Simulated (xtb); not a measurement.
xtb input:

```bash
xtb mol.xyz --gfn 2 --ohess tight --chrg 1 --uhf 1
```
mol.xyz:
```
2

C      0.02589769    -0.03953770    -0.76006092
S     -0.01058200     0.00293370     0.74620816
```

**Question.** Predict the final energy.

**Answer.** -4.68248 Eh (GFN2-xTB).
